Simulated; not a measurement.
Spinel ZnGa₂O₄, treated with PBEsol (plane waves, PAW).

The input as run:

Input:
```yaml
crystal:
  lattice:
    - [0.0, 4.1133528065, 4.1133528065]
    - [4.1133528065, 0.0, 4.1133528065]
    - [4.1133528065, 4.1133528065, 0.0]
  atoms:
    - { symbol: Zn, position: [0.0, 0.0, 0.0] }
    - { symbol: Zn, position: [0.25, 0.25, 0.25] }
    - { symbol: Ga, position: [0.625, 0.125, 0.625] }
    - { symbol: Ga, position: [0.125, 0.625, 0.625] }
    - { symbol: Ga, position: [0.625, 0.625, 0.125] }
    - { symbol: Ga, position: [0.625, 0.625, 0.625] }
    - { symbol: O, position: [0.3863163129, 0.8410510613, 0.3863163129] }
    - { symbol: O, position: [0.4089489387, 0.8636836871, 0.8636836871] }
    - { symbol: O, position: [0.3863163129, 0.3863163129, 0.8410510613] }
    - { symbol: O, position: [0.8636836871, 0.4089489387, 0.8636836871] }
    - { symbol: O, position: [0.3863163129, 0.3863163129, 0.3863163129] }
    - { symbol: O, position: [0.8636836871, 0.8636836871, 0.8636836871] }
    - { symbol: O, position: [0.8410510613, 0.3863163129, 0.3863163129] }
    - { symbol: O, position: [0.8636836871, 0.8636836871, 0.4089489387] }
basis:
  ecutwfc: 520
  ecutrho_ratio: 4
  xc_grid: 2
kpoints:
  mp_grid: { grid: [8, 8, 8] }
hamiltonian:
  xc: pbesol
  dispersion: none
  pseudopotentials: { kind: paw }
scf:
  occupations: { method: fermi_dirac, width: 0.01 }
output:
  forces: true
  stress: true
  eigenvalues: true
relax:
  f_tol: 0.004
  escape_saddle: false
  max_steps: 80
```

Excerpt of the program's output:

```
WARN output.stress: scf.convergence.dr2_threshold = 1.6e-8 eV (the default of a walk held to its f_tol) is looser than the 1.4e-9 eV advised for a printed …
Relaxation: its limit of steps is 80 (relax.max_steps)
Crystal: 14 atoms, lattice volume = 139.193 Å³
Basis set: ecut = 520 eV, 3719 PW (Γ), exchange–correlation on 90×90×90 points (8 copies of the dense FFT grid, shifted against one another)
Bands: 76, of which v1, the nominal top of the filled ones, is band 62 counted from 1 (61 counted from 0)
Symmetry: 48 space group operations
Space group: Fd-3m (ITA 227), of the structure as read, at distance tolerance 5.2e-5 Å
k-points: 29 of 512
Functional: x = pbesol(κ = 0.804, μ = 0.12345679012345678), c = pbesol(β = 0.046)
SCF iter   1: F=—  HF=-26026.933661 eV  |F-HF|=—  |Δ(HF+E_count)|=         —  Δρ=1.72e-2  dr2=3.16e-1
SCF iter   2: F=—  HF=-26026.839720 eV  |F-HF|=—  |Δ(HF+E_count)|=   9.39e-2  Δρ=2.44e-3  dr2=4.77e-3
  ...
SCF 1 converged in 7 iterations: F = -26026.839548 eV  dr2 = 1.68e-7
Crystal: 14 atoms, lattice volume = 139.193 Å³
Initial density: handed on by an earlier stage of this run
  ...
SCF iter   3: F=-26026.845341 eV  HF=-26026.845341 eV  |F-HF|=6.62e-10  |Δ(HF+E_count)|=   2.92e-9  Δρ=2.06e-6  dr2=5.18e-9
SCF 4 converged in 3 iterations: F = -26026.845341 eV  dr2 = 5.18e-9
relax step   4: F+E_penalty+E_count = -26026.84534076 eV  Δ(F+E_penalty+E_count) = -1.378e-8 eV  max|allowed force component| = 3.190e-5 eV/Å  Δτ_max = 0.0000 Å  (3 SCF iters, accepted)
SCF converged after 3 iterations
Free energy (F): -26026.845341 eV
Internal energy: -26026.845341 eV  (E = F + TS)
E sigma→0 (E₀):  -26026.845341 eV
Fermi energy:    10.163493 eV
--- Forces (eV/Å), atoms counted from 1 ---
  atom   1  Zn     0.00000000     0.00000000     0.00000000
  atom   2  Zn     0.00000000     0.00000000     0.00000000
  atom   3  Ga     0.00000000    -0.00000000     0.00000000
  atom   4  Ga     0.00000000    -0.00000000     0.00000000
  atom   5  Ga     0.00000000    -0.00000000     0.00000000
  atom   6  Ga     0.00000000    -0.00000000    -0.00000000
  atom   7  O     -0.00003190     0.00003190    -0.00003190
  atom   8  O     -0.00003190     0.00003190     0.00003190
  atom   9  O     -0.00003190    -0.00003190     0.00003190
  atom  10  O      0.00003190    -0.00003190     0.00003190
  atom  11  O      0.00003190     0.00003190     0.00003190
  atom  12  O     -0.00003190    -0.00003190    -0.00003190
  atom  13  O      0.00003190    -0.00003190    -0.00003190
  atom  14  O      0.00003190     0.00003190    -0.00003190
--- Stress (GPa, compression-positive) ---
        8.391774       0.000000      -0.000000
        0.000000       8.391774       0.000000
        0.000000       0.000000       8.391774
  P = ⅓ Tr σ = 8.3918 GPa (83.918 kbar)
```

The cell is one volume of an energy–volume scan, off the minimum.

The PAW data were made under PBE.
